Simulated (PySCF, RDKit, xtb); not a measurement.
# Si2H3S+: from the formula to a structure, part 2 of 3

Only the formula Si2H3S+ is given (charge +1). Aim: find the structure of lowest free energy at 298.15 K, then its properties.

xtb, the unnamed code and PySCF; isolated molecules.

## (6) Relaxing the best candidates

3 candidates are relaxed at B3LYP-D3(BJ)/def2-SVP (chosen among the lowest in one piece). The first, c481a:

Input file run.py:

```python
from pyscf import gto, dft
from pyscf.geomopt.geometric_solver import kernel as optimise

mol = gto.Mole()
mol.atom = [
    ('S', (-1.671255, -0.753043, 1.896716)),
    ('Si', (-2.920901, -2.376016, 1.808681)),
    ('Si', (-0.273956, -0.318974, 0.081830)),
    ('H', (0.499161, -1.554375, 0.037969)),
    ('H', (-1.260526, -0.153251, -0.979663)),
    ('H', (0.347947, 0.868420, 0.640158)),
]
mol.charge = 1
mol.basis = 'def2-svp'
mol.verbose = 3
mol.max_memory = 3720
mol.build()

mf = dft.RKS(mol)
mf.xc = 'b3lyp'
mf = mf.density_fit(auxbasis='def2-universal-jkfit')
mf.conv_tol = 1e-09
mf.grids.level = 3
mf.disp = 'd3bj'
mf.max_cycle = 100
converged, mol_eq = optimise(mf, maxsteps=120, convergence_set='GAU')
print('converged:', converged)
print(mol_eq.tostring())

mf.reset(mol_eq)
mol = mol_eq
mf.kernel()
if not mf.converged:
    mf = mf.newton().run(mf.mo_coeff, mf.mo_occ)
e_final = mf.e_tot
print('E = %.10f Eh' % e_final)
```

On the command line:

```bash
OMP_NUM_THREADS=2 python run.py
```

Log:

```text
#|     Arguments passed to driver run_optimizer():      |#
convergence_set           GAU
maxiter                   120
----------------------------------------------------------
Custom engine selected.
Bonds will be generated from interatomic distances less than 1.20 times sum of covalent radii
18 internal coordinates being used (instead of 18 Cartesians)
Internal coordinate system (atoms numbered from 1):
Distance 1-2
Distance 1-3
Distance 3-4
Distance 3-5
Distance 3-6
Angle 2-1-3
Angle 1-3-4
Angle 1-3-5
Angle 1-3-6
Angle 4-3-6
Angle 5-3-6
Out-of-Plane 3-4-5-6
Dihedral 2-1-3-4
Dihedral 2-1-3-5
Dihedral 2-1-3-6
Translation-X 1-6
Translation-Y 1-6
Translation-Z 1-6
Rotation-A 1-6
Rotation-B 1-6
Rotation-C 1-6
> ===== Optimization Info: ====
> Job type: Energy minimization
> Maximum number of optimization cycles: 120
> Initial / maximum trust radius (Angstrom): 0.100 / 0.300
> Convergence Criteria:
> Will converge when all 5 criteria are reached:
>  |Delta-E| < 1.00e-06
>  RMS-Grad  < 3.00e-04
>  Max-Grad  < 4.50e-04
>  RMS-Disp  < 1.20e-03
>  Max-Disp  < 1.80e-03
> === End Optimization Info ===

Geometry optimization cycle 1
Cartesian coordinates (Angstrom)
 Atom        New coordinates             dX        dY        dZ
   S  -1.671255  -0.753043   1.896716    0.000000  0.000000  0.000000
  Si  -2.920901  -2.376016   1.808681    0.000000  0.000000  0.000000
  Si  -0.273956  -0.318974   0.081830    0.000000  0.000000  0.000000
   H   0.499161  -1.554375   0.037969    0.000000  0.000000  0.000000
   H  -1.260526  -0.153251  -0.979663    0.000000  0.000000  0.000000
   H   0.347947   0.868420   0.640158    0.000000  0.000000  0.000000

WARN: Mole.unit (angstrom) is changed to Bohr

converged SCF energy = -978.458115159013
--------------- DFRKS_Scanner gradients ---------------
         x                y                z
0 S     0.0067348326     0.0081722288    -0.0003695640
1 Si    -0.0071149142    -0.0088260122     0.0000545495
2 Si     0.0110781531     0.0065842079    -0.0094567018
3 H    -0.0066852894     0.0043861464     0.0024584450
4 H     0.0020201271    -0.0026581614     0.0074704601
5 H    -0.0060268757    -0.0076775635    -0.0001985504
----------------------------------------------
cycle 1: E = -978.458115159  dE = -978.458  norm(grad) = 0.0269916
Step    0 : Gradient = 1.102e-02/1.598e-02 (rms/max) Energy = -978.4581151590
Hessian Eigenvalues: 2.30000e-02 5.00000e-02 5.00000e-02 ... 1.91557e-01 2.50000e-01 2.94197e-01

Geometry optimization cycle 2
Cartesian coordinates (Angstrom)
 Atom        New coordinates             dX        dY        dZ
   S  -1.697424  -0.763114   1.927891   -0.026169 -0.010071  0.031175
  Si  -2.925919  -2.375379   1.819363   -0.005018  0.000637  0.010682
  Si  -0.298746  -0.324934   0.115654   -0.024790 -0.005960  0.033824
   H   0.515408  -1.554444   0.004740    0.016247 -0.000069 -0.033229
   H  -1.240587  -0.155238  -1.011685    0.019939 -0.001987 -0.032022
   H   0.367355   0.887086   0.632354    0.019408  0.018666 -0.007804
converged SCF energy = -978.459596747108
--------------- DFRKS_Scanner gradients ---------------
         x                y                z
0 S    -0.0007663382     0.0000991953     0.0014617263
1 Si    -0.0012545226    -0.0011846018     0.0005155841
2 Si     0.0034954176     0.0035965871    -0.0010342533
3 H    -0.0011951590    -0.0010135476    -0.0012218842
4 H    -0.0000853417    -0.0018898953    -0.0005554847
5 H    -0.0001801100     0.0003763460     0.0007957862
----------------------------------------------
cycle 2: E = -978.459596747  dE = -0.00148159  norm(grad) = 0.00639088
Step    1 : Displace = 3.481e-02/4.207e-02 (rms/max) Trust = 1.000e-01 (=) Grad = 2.609e-03/5.121e-03 (rms/max) E (change) = -978.4595967471 (-1.482e-03) Quality = 1.021
Hessian Eigenvalues: 2.29999e-02 4.99957e-02 5.00000e-02 ... 2.05874e-01 2.50111e-01 2.87922e-01

Geometry optimization cycle 3
Cartesian coordinates (Angstrom)
 Atom        New coordinates             dX        dY        dZ
   S  -1.693591  -0.761336   1.923364    0.003833  0.001778 -0.004527
  Si  -2.915411  -2.370218   1.809110    0.010508  0.005161 -0.010252
  Si  -0.309557  -0.341748   0.110660   -0.010811 -0.016814 -0.004995
   H   0.533813  -1.557412   0.034944    0.018405 -0.002968  0.030204
   H  -1.260815  -0.127004  -1.004495   -0.020227  0.028234  0.007190
   H   0.364685   0.872922   0.617652   -0.002670 -0.014164 -0.014701
converged SCF energy = -978.459756320771
--------------- DFRKS_Scanner gradients ---------------
         x                y                z
0 S    -0.0014716898    -0.0017411429     0.0001583994
1 Si     0.0007770528     0.0013243814     0.0004781567
2 Si     0.0006760105    -0.0003770189    -0.0017391527
3 H     0.0011212089    -0.0010509346     0.0008878735
4 H    -0.0013664454     0.0009505680    -0.0005370576
5 H     0.0002744725     0.0008730457     0.0007160801
----------------------------------------------
cycle 3: E = -978.459756321  dE = -0.000159574  norm(grad) = 0.004358
Step    2 : Displace = 2.465e-02/3.523e-02 (rms/max) Trust = 1.414e-01 (+) Grad = 1.779e-03/2.285e-03 (rms/max) E (change) = -978.4597563208 (-1.596e-04) Quality = 0.664
Hessian Eigenvalues: 2.29993e-02 4.99549e-02 5.00000e-02 ... 1.99669e-01 2.37495e-01 2.99581e-01

Geometry optimization cycle 4
Cartesian coordinates (Angstrom)
 Atom        New coordinates             dX        dY        dZ
   S  -1.693714  -0.756819   1.929297   -0.000123  0.004517  0.005933
  Si  -2.911588  -2.369981   1.803133    0.003823  0.000238 -0.005977
  Si  -0.313259  -0.339448   0.120046   -0.003702  0.002300  0.009386
   H   0.524018  -1.554039   0.028127   -0.009795  0.003374 -0.006818
   H  -1.253921  -0.136836  -1.001913    0.006894 -0.009832  0.002582
   H   0.366909   0.873521   0.614708    0.002225  0.000599 -0.002944
converged SCF energy = -978.459834653039
--------------- DFRKS_Scanner gradients ---------------
         x                y                z
0 S    -0.0010385602    -0.0014087406    -0.0001241671
1 Si     0.0005347727     0.0009994274     0.0004478039
2 Si     0.0004443472     0.0002346514    -0.0004504893
3 H     0.0001150448    -0.0000183661     0.0000726973
4 H    -0.0000556122     0.0001224722    -0.0000247787
5 H     0.0000124076     0.0000495811     0.0000445842
----------------------------------------------
cycle 4: E = -978.459834653  dE = -7.83323e-05  norm(grad) = 0.00224979
Step    3 : Displace = 9.395e-03/1.242e-02 (rms/max) Trust = 1.414e-01 (=) Grad = 9.185e-04/1.755e-03 (rms/max) E (change) = -978.4598346530 (-7.833e-05) Quality = 1.231
Hessian Eigenvalues: 2.29967e-02 4.98023e-02 4.99999e-02 ... 1.98274e-01 2.57245e-01 2.84103e-01

Geometry optimization cycle 5
Cartesian coordinates (Angstrom)
 Atom        New coordinates             dX        dY        dZ
   S  -1.691628  -0.750131   1.933908    0.002086  0.006688  0.004612
  Si  -2.904931  -2.368751   1.793675    0.006657  0.001229 -0.009458
  Si  -0.316632  -0.339595   0.125365   -0.003373 -0.000147  0.005319
   H   0.517722  -1.555162   0.030042   -0.006296 -0.001124  0.001915
   H  -1.255833  -0.141263  -0.997773   -0.001912 -0.004428  0.004140
   H   0.368528   0.873345   0.611627    0.001618 -0.000176 -0.003081
converged SCF energy = -978.459856337397
--------------- DFRKS_Scanner gradients ---------------
         x                y                z
0 S    -0.0001843829    -0.0006360575    -0.0005267067
1 Si     0.0000857276     0.0003523104     0.0003293364
2 Si     0.0000718803     0.0002806483     0.0002629306
3 H    -0.0001282313     0.0001698337    -0.0000855746
4 H     0.0001878894    -0.0000831303     0.0000951346
5 H    -0.0000201190    -0.0001051187    -0.0001060885
----------------------------------------------
cycle 5: E = -978.459856337  dE = -2.16844e-05  norm(grad) = 0.00111156
Step    4 : Displace = 7.498e-03/1.283e-02 (rms/max) Trust = 2.000e-01 (+) Grad = 4.538e-04/8.462e-04 (rms/max) E (change) = -978.4598563374 (-2.168e-05) Quality = 1.364
Hessian Eigenvalues: 2.29658e-02 4.57477e-02 5.00000e-02 ... 1.98249e-01 2.52895e-01 2.99275e-01

Geometry optimization cycle 6
Cartesian coordinates (Angstrom)
 Atom        New coordinates             dX        dY        dZ
   S  -1.689703  -0.741304   1.940867    0.001924  0.008827  0.006959
  Si  -2.895843  -2.366292   1.781790    0.009088  0.002459 -0.011885
  Si  -0.320387  -0.340759   0.129727   -0.003755 -0.001164  0.004362
   H   0.511972  -1.557900   0.034647   -0.005750 -0.002738  0.004605
   H  -1.260600  -0.144398  -0.993110   -0.004766 -0.003134  0.004663
   H   0.369767   0.872521   0.608177    0.001239 -0.000824 -0.003450
converged SCF energy = -978.459870254934
--------------- DFRKS_Scanner gradients ---------------
         x                y                z
0 S     0.0004727057     0.0000426604    -0.0007195459
1 Si    -0.0002435636    -0.0001744131     0.0001711787
2 Si    -0.0002580949     0.0001686853     0.0006724506
3 H    -0.0001183265     0.0001342388    -0.0000877003
4 H     0.0001597247    -0.0000907774     0.0000722778
5 H    -0.0000008344    -0.0001023707    -0.0001325010
----------------------------------------------
cycle 6: E = -978.459870255  dE = -1.39175e-05  norm(grad) = 0.00123128
Step    5 : Displace = 9.238e-03/1.690e-02 (rms/max) Trust = 2.828e-01 (+) Grad = 5.027e-04/8.620e-04 (rms/max) E (change) = -978.4598702549 (-1.392e-05) Quality = 1.306
Hessian Eigenvalues: 2.28126e-02 3.57217e-02 5.00000e-02 ... 1.98654e-01 2.34465e-01 3.14155e-01

Geometry optimization cycle 7
Cartesian coordinates (Angstrom)
 Atom        New coordinates             dX        dY        dZ
   S  -1.689024  -0.732639   1.948930    0.000679  0.008664  0.008063
  Si  -2.886911  -2.363130   1.771111    0.008932  0.003162 -0.010679
  Si  -0.323340  -0.342023   0.132381   -0.002953 -0.001264  0.002654
   H   0.507239  -1.560930   0.039271   -0.004733 -0.003030  0.004624
   H  -1.265569  -0.146623  -0.989352   -0.004970 -0.002225  0.003758
   H   0.370384   0.871587   0.605547    0.000617 -0.000934 -0.002629
converged SCF energy = -978.459879246018
--------------- DFRKS_Scanner gradients ---------------
         x                y                z
0 S     0.0006257047     0.0003553384    -0.0005491651
1 Si    -0.0003268604    -0.0003800549     0.0000318807
2 Si    -0.0003363965     0.0000326448     0.0006164459
3 H    -0.0000320431     0.0000417301    -0.0000415797
4 H     0.0000572832    -0.0000332196     0.0000121232
5 H     0.0000213697    -0.0000384909    -0.0000841005
----------------------------------------------
cycle 7: E = -978.459879246  dE = -8.99108e-06  norm(grad) = 0.00125854
Step    6 : Displace = 8.657e-03/1.613e-02 (rms/max) Trust = 3.000e-01 (+) Grad = 5.138e-04/9.052e-04 (rms/max) E (change) = -978.4598792460 (-8.991e-06) Quality = 1.278
Hessian Eigenvalues: 2.23204e-02 3.05269e-02 4.99999e-02 ... 1.98531e-01 2.31209e-01 2.98604e-01

Geometry optimization cycle 8
Cartesian coordinates (Angstrom)
 Atom        New coordinates             dX        dY        dZ
   S  -1.689645  -0.726632   1.955184   -0.000621  0.006007  0.006254
  Si  -2.880946  -2.360292   1.764980    0.005965  0.002838 -0.006131
  Si  -0.324747  -0.342687   0.133104   -0.001407 -0.000664  0.000724
   H   0.504276  -1.563028   0.042162   -0.002962 -0.002098  0.002891
   H  -1.268732  -0.147772  -0.987456   -0.003163 -0.001149  0.001896
   H   0.370455   0.871018   0.604357    0.000071 -0.000569 -0.001190
converged SCF energy = -978.459883623638
--------------- DFRKS_Scanner gradients ---------------
         x                y                z
0 S     0.0003397975     0.0002592137    -0.0001857640
1 Si    -0.0001830193    -0.0002476027    -0.0000344110
2 Si    -0.0001821526    -0.0000385020     0.0002536135
3 H     0.0000251567    -0.0000158187    -0.0000024795
4 H    -0.0000122456     0.0000110931    -0.0000202789
5 H     0.0000190923     0.0000095691    -0.0000178411
----------------------------------------------
cycle 8: E = -978.459883624  dE = -4.37762e-06  norm(grad) = 0.000643801
Step    7 : Displace = 5.556e-03/1.037e-02 (rms/max) Trust = 3.000e-01 (=) Grad = 2.628e-04/4.660e-04 (rms/max) E (change) = -978.4598836236 (-4.378e-06) Quality = 1.128
Hessian Eigenvalues: 2.19205e-02 3.19319e-02 4.99634e-02 ... 1.98343e-01 2.33517e-01 2.72163e-01

Geometry optimization cycle 9
Cartesian coordinates (Angstrom)
 Atom        New coordinates             dX        dY        dZ
   S  -1.690503  -0.725363   1.956387   -0.000857  0.001269  0.001204
  Si  -2.880207  -2.359317   1.765106    0.000739  0.000975  0.000126
  Si  -0.324615  -0.342486   0.132636    0.000132  0.000200 -0.000468
   H   0.503745  -1.563284   0.042474   -0.000531 -0.000256  0.000312
   H  -1.268956  -0.147691  -0.987587   -0.000224  0.000081 -0.000131
   H   0.370391   0.871095   0.604449   -0.000064  0.000076  0.000092
converged SCF energy = -978.459884360485
--------------- DFRKS_Scanner gradients ---------------
         x                y                z
0 S     0.0000765169     0.0000539528    -0.0000120887
1 Si    -0.0000410442    -0.0000600222    -0.0000226150
2 Si    -0.0000399946    -0.0000224621     0.0000324138
3 H     0.0000172053    -0.0000106973     0.0000019816
4 H    -0.0000103638     0.0000088767    -0.0000105572
5 H     0.0000037938     0.0000082308     0.0000046131
----------------------------------------------
cycle 9: E = -978.45988436  dE = -7.36847e-07  norm(grad) = 0.000136678
Step    8 : Displace = 8.012e-04/1.339e-03 (rms/max) Trust = 3.000e-01 (=) Grad = 5.580e-05/9.440e-05 (rms/max) E (change) = -978.4598843605 (-7.368e-07) Quality = 1.079
Hessian Eigenvalues: 2.19205e-02 3.19319e-02 4.99634e-02 ... 1.98343e-01 2.33517e-01 2.72163e-01
Converged! =D

converged: True
S          -1.69050270       -0.72536348        1.95638739
Si         -2.88020713       -2.35931709        1.76510567
Si         -0.32461480       -0.34248629        0.13263622
H           0.50374539       -1.56328446        0.04247357
H          -1.26895636       -0.14769102       -0.98758737
H           0.37039142        0.87109457        0.60444930
converged SCF energy = -978.459884360517
E = -978.4598843605 Eh
```

It took 26 s on 2 threads of Intel Xeon at 2.60GHz (Ice Lake), shared host; peak memory 0.7 GiB.

Energy change by step (eV): 0.0000, -0.0403, -0.0447, -0.0468, -0.0474, -0.0478, -0.0480, -0.0481, -0.0481.

After the run. Bond lengths: S1–Si2 2.030 Å, S1–Si3 2.310 Å, Si3–H4 1.478 Å, Si3–H5 1.478 Å, Si3–H6 1.476 Å. Angles: Si2–S1–Si3 113.9°, S1–Si3–H4 104.0°, S1–Si3–H5 104.0°, S1–Si3–H6 99.3°, H4–Si3–H5 114.9°, H4–Si3–H6 115.8°, H5–Si3–H6 115.8°.

## (7) Ranking at B3LYP-D3(BJ)/def2-SVP

| label | spin | r2SCAN-D4/def2-SVP (kcal/mol) | B3LYP-D3(BJ)/def2-SVP, relaxed (kcal/mol) | time |
| --- | --- | --- | --- | --- |
| c481a | singlet | 0.0 | 0.0 | 26 s |
| c312a | singlet | 3.2 | 9.2 | 17 s |
| c130 | singlet | 8.3 | 11.3 | 17 s |

c481a: Bond lengths: S1–Si2 2.030 Å, S1–Si3 2.310 Å, Si3–H4 1.478 Å, Si3–H5 1.478 Å, Si3–H6 1.476 Å. Angles: Si2–S1–Si3 113.9°, S1–Si3–H4 104.0°, S1–Si3–H5 104.0°, S1–Si3–H6 99.3°, H4–Si3–H5 114.9°, H4–Si3–H6 115.8°, H5–Si3–H6 115.8°.

c312a: Bond lengths: S1–Si2 2.057 Å, S1–Si3 2.258 Å, Si2–Si3 2.261 Å, Si2–H4 1.483 Å, Si3–H5 1.476 Å, Si3–H6 1.476 Å. Angles: S1–Si2–Si3 62.8°, Si2–S1–Si3 63.0°, S1–Si3–Si2 54.1°, S1–Si2–H4 125.8°, Si3–Si2–H4 171.4°, S1–Si3–H5 114.4°, S1–Si3–H6 114.4°, Si2–Si3–H5 118.1°, Si2–Si3–H6 118.1°, H5–Si3–H6 120.0°.

c130: Bond lengths: S1–Si3 1.906 Å, Si2–Si3 2.428 Å, Si2–H4 1.480 Å, Si2–H5 1.480 Å, Si2–H6 1.480 Å. Angles: S1–Si3–Si2 179.9°, Si3–Si2–H4 100.5°, Si3–Si2–H5 100.5°, Si3–Si2–H6 100.5°, H4–Si2–H5 116.7°, H4–Si2–H6 116.8°, H5–Si2–H6 116.8°.

## (8) Are they minima? Harmonic frequencies

The lowest few go on as finalists. In this search the thermal terms come from GFN2-xTB at its own nearest minimum. The first, c481a:

Input file start.xyz:

```xyz
6
c481a
S     -1.690503    -0.725363     1.956387
Si    -2.880207    -2.359317     1.765106
Si    -0.324615    -0.342486     0.132636
H      0.503745    -1.563284     0.042474
H     -1.268956    -0.147691    -0.987587
H      0.370391     0.871095     0.604449
```

On the command line:

```bash
xtb start.xyz --gfn 2 --ohess tight --chrg 1
```

Log (excerpt; [...] marks lines left out):

```text
[...]
         ::                     SUMMARY                     ::
         :::::::::::::::::::::::::::::::::::::::::::::::::::::
         :: total energy              -7.816193090963 Eh    ::
         :: gradient norm              0.000066200445 Eh/a0 ::
         :: HOMO-LUMO gap              2.598020235967 eV    ::
         ::.................................................::
         :: SCC energy                -7.864051470718 Eh    ::
         :: -> isotropic ES            0.109350887266 Eh    ::
         :: -> anisotropic ES         -0.004211671134 Eh    ::
         :: -> anisotropic XC         -0.014826209205 Eh    ::
         :: -> dispersion             -0.003772751643 Eh    ::
         :: repulsion energy           0.047858379756 Eh    ::
         :: add. restraining           0.000000000000 Eh    ::
         :: total charge               1.000000000000 e     ::
         :::::::::::::::::::::::::::::::::::::::::::::::::::::
[...]
          | TOTAL ENERGY               -7.816193090956 Eh   |
          | TOTAL ENTHALPY             -7.783740625170 Eh   |
          | TOTAL FREE ENERGY          -7.820375795476 Eh   |
          | GRADIENT NORM               0.000065806043 Eh/α |
[...]
```

## (9) Thermal terms of the finalists

As xtb prints them, at 298.15 K, with its own treatment of low modes:

| label | SMILES | spin | lowest mode (cm⁻¹) | zero-point (kcal/mol) | G − E (kcal/mol) |
| --- | --- | --- | --- | --- | --- |
| c481a | [Si+]#S[SiH3] | singlet | 34 | 16.2 | -2.6 |
| c312a | [SiH]1=[S+][SiH2]1 | singlet | 168 | 15.6 | -2.3 |
| c130 | [SiH3][Si]#[S+] | singlet | 145 | 16.1 | -1.2 |

## (10) Last filter: a higher level

Single points at CCSD(T)/def2-SVP + MP2/def2-TZVPP - MP2/def2-SVP on the refined geometries decide the order.

c481a, CCSD(T)/def2-SVP:

Input file run.py:

```python
from pyscf import gto, scf, cc

mol = gto.M(
    atom='''
S       -1.690503      -0.725363       1.956387
Si      -2.880207      -2.359317       1.765106
Si      -0.324615      -0.342486       0.132636
H        0.503745      -1.563284       0.042474
H       -1.268956      -0.147691      -0.987587
H        0.370391       0.871095       0.604449
''',
    max_memory=3720,
    charge=1,
    verbose=3,
    basis='def2-svp',
)

hf = scf.RHF(mol)
hf.conv_tol = 1e-09
hf.max_cycle = 100
hf.kernel()
if not hf.converged:
    hf = hf.newton().run(hf.mo_coeff, hf.mo_occ)

mycc = cc.CCSD(hf, frozen=15)
mycc.kernel()
e_t = mycc.ccsd_t()
etot = mycc.e_tot + e_t
print('E(%s) = %.9f' % ('CCSD(T)', etot))
```

On the command line:

```bash
OMP_NUM_THREADS=2 python run.py
```

Log:

```text
converged SCF energy = -976.581867848324
E(CCSD) = -976.9189102648655  E_corr = -0.3370424165410168
CCSD(T) correction = -0.0127474653523113
E(CCSD(T)) = -976.931657730
```

Run time: 2 s. Hardware: 2 threads of Intel Xeon at 2.60GHz (Ice Lake), shared host; peak memory 0.18 GiB.

## (11) c481a at MP2/def2-TZVPP

start.xyz, as its differences from that of step 8:

```diff
@@ -1,3 +1,3 @@
 6
-c481a
+
 S     -1.690503    -0.725363     1.956387
```

Input file run.py:

```python
from pyscf import gto, mp

mol = gto.M(
    atom='start.xyz',
    basis='def2-tzvpp',
    max_memory=3720,
    verbose=3,
    charge=1,
)

mf = mol.RHF()
mf.conv_tol = 1e-09
mf.max_cycle = 100
mf.kernel()
if not mf.converged:
    mf = mf.newton().run(mf.mo_coeff, mf.mo_occ)

pt = mp.MP2(mf, frozen=15).run()
e_tot = pt.e_tot
print(f'total energy: {e_tot:.8f} hartree')
```

On the command line:

```bash
OMP_NUM_THREADS=2 python run.py
```

Log:

```text
converged SCF energy = -976.926366766732
E(RMP2) = -977.297502489094  E_corr = -0.371135722362225
E(SCS-RMP2) = -977.30810821191  E_corr = -0.381741445178122
total energy: -977.29750249 hartree
```

Run time: 5.7 s. Hardware: 2 threads of Intel Xeon at 2.60GHz (Ice Lake), shared host; peak memory 1 GiB.

## (12) c312a at CCSD(T)/def2-SVP

Input file input.xyz:

```xyz
6

S      0.289934    -1.852237     0.169617
Si    -0.998696    -1.361567     1.695540
Si    -1.012071    -0.032544    -0.134100
H     -1.146973    -2.097246     2.975175
H     -2.095945    -0.216640    -1.118686
H     -0.288488     1.251877    -0.064726
```

Input file input.py:

```python
from pyscf import gto, cc

molecule = gto.M(
    atom='input.xyz',
    charge=1,
    max_memory=3720,
    verbose=3,
    basis='def2-svp',
    spin=0,
)

calc0 = molecule.RHF()
calc0.max_cycle = 100
calc0.conv_tol = 1e-09
calc0.kernel()
if not calc0.converged:
    calc0 = calc0.newton().run(calc0.mo_coeff, calc0.mo_occ)

mycc = cc.CCSD(calc0, frozen=15)
mycc.kernel()
e_t = mycc.ccsd_t()
e_final = mycc.e_tot + e_t
print('E(%s) = %.9f' % ('CCSD(T)', e_final))
```

On the command line:

```bash
OMP_NUM_THREADS=2 python input.py
```

Log:

```text
converged SCF energy = -976.558309526052
E(CCSD) = -976.8999143237202  E_corr = -0.3416047976684653
CCSD(T) correction = -0.0145995916480401
E(CCSD(T)) = -976.914513915
```

It took 2.1 s on 2 threads of Intel Xeon at 2.60GHz (Ice Lake), shared host; peak memory 0.2 GiB.

[end of part 2 of 3]
